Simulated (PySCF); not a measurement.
Method: PBE-D3(BJ)/def2-TZVP // BP86-D3(BJ)/def2-SVP (PySCF). Gas-phase values, no solvent. 

Reference species (SMILES): `[C-]#[N+]C` (neutral, multiplicity 1).

```json
{
  "LUMO": "-0.59 eV",
  "HOMO–LUMO gap": "6.57 eV",
  "HOMO": "-7.16 eV"
}
```

Changed species: `c1ccncc1` (free ligand pyridine; the reference has free ligand CNCH3).

**Question.** What does the change do to the LUMO, HOMO–LUMO gap and HOMO?

**Answer.** the LUMO decreases by 1.27 eV, to -1.86 eV; the HOMO–LUMO gap falls by 2.53 eV, to 4.04 eV; the HOMO rises by 1.26 eV, to -5.90 eV.
